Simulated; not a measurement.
**fcc Ir**

Level of theory: PBE (plane waves, PAW).

Run with plane-wave cutoff 500 eV, 24×24×1 k mesh (along the axes of the cell as run), Fermi–Dirac smearing 0.1 eV, scalar-relativistic PAW data made under PBE.

Cell: relaxed at this level.

```
Quantity                              Value
--------------------------------  ---------
surface energy of the (111) face  2.31 J/m²
work function of the (111) face     5.50 eV
```

The slab of 6 atoms is relaxed and unreconstructed.

Spin–orbit coupling is not included.

The computed numbers hold no vibrational or temperature effects.

Cost on a shared machine: around 4 core-minutes (rough).

The program is a quantum-chemistry and plane-wave code.
